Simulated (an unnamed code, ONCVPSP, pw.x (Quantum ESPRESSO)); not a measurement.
## Equation-of-state test of one ONCV potential (titanium)

| Quantity | Value |
| --- | --- |
| Element | Ti (Z = 22) |
| Generator | ONCVPSP 4.0.1.1 (patched build) |
| Type | optimised norm-conserving Vanderbilt (ONCV) |
| Functional | PBE |
| Relativity | scalar-relativistic |
| Frozen core | [Ar] |
| Valence charge | 4 |
| Reference configuration | 3d2 4s2 |
| Partial waves | 4s: rc 2.55 bohr, ncon 4, nbas 7, qcut 2.5 1/bohr, 3 projectors, debl 3.1 Ha; p scattering state at 0.29 Ha: rc 2.05 bohr, ncon 4, nbas 7, qcut 3.6 1/bohr, 1 projector; 3d: rc 2.15 bohr, ncon 4, nbas 8, qcut 7.6 1/bohr, 2 projectors, debl 1.4 Ha |
| Local potential | polynomial inside 1.50 bohr (lpopt 4, dvloc0 0 Ha) |
| Core correction | Teter function, fcfact 2.75, rcfact 1.35 |

Atomic tests: cutoffs needed: 21 Ha and 24 Ha (the cutoffs (Ha) at which the residual kinetic energy of the hardest occupied pseudo-wave falls to 1 and 0.1 mHa per electron); ghost test: no bound ghost flagged; GHOST(+) flagged for p at 23.5 eV, s at 156.7 eV; largest excitation error: +183 meV (all-electron minus pseudo) for 3d1 4s0, out of 4 test configurations.

Crystal test: fcc Ti in pw.x 7.5, no spin, 14³ k-points, Fermi–Dirac smearing 0.01 Ry, cutoffs 60/240 Ry. The reference is all-electron LAPW (unnamed code) with the same functional, mesh and smearing; V0 and B0 come from Birch–Murnaghan fits to the pressures at five volumes. Errors are pseudo minus all-electron; Δ is the rms difference of the E(V) curves that follow from these fits, minima aligned, over ±6 % about the mean V0. Mesh and smearing are coarse, so the numbers serve the comparison and aren't converged zero-temperature values; the lattice is a test structure that the element need not adopt.

```json
{"V (Å³/atom)": "16.608", "P all-electron (GPa)": "5.83", "P pseudo (GPa)": "-1.23"}
{"V (Å³/atom)": "17.045", "P all-electron (GPa)": "2.70", "P pseudo (GPa)": "-4.09"}
{"V (Å³/atom)": "17.482", "P all-electron (GPa)": "-0.10", "P pseudo (GPa)": "-6.64"}
{"V (Å³/atom)": "17.919", "P all-electron (GPa)": "-2.60", "P pseudo (GPa)": "-8.90"}
{"V (Å³/atom)": "18.356", "P all-electron (GPa)": "-4.83", "P pseudo (GPa)": "-10.91"}
```

All-electron: a0 = 4.119 Å (V0 = 17.47 Å³/atom), B0 = 106.1 GPa.

Pseudopotential: mean pressure error (GPa): -6.56. The pressure does not cross zero within the volumes sampled, so no fit is given. This is a poor potential for the solid. The generator flags a localised state at positive energy (p at 24 eV).

**Question.** At the middle volume, how do free energy and pressure move when the wave cutoff is lowered (ecutrho kept at four times it)?

**Answer.**

| cutoff (Ry) | shift of F (meV/atom) | shift of P (GPa) |
| --- | --- | --- |
| 27 | +1734.4 | -49.47 |
| 36 | +293.6 | -13.76 |
| 48 | +43.9 | +0.56 |

The run at the middle volume (104 k-points, 9 iterations) took about 23 s on one core of a shared host (Neoverse-N1, 64 threads, 124 GiB, load 61).
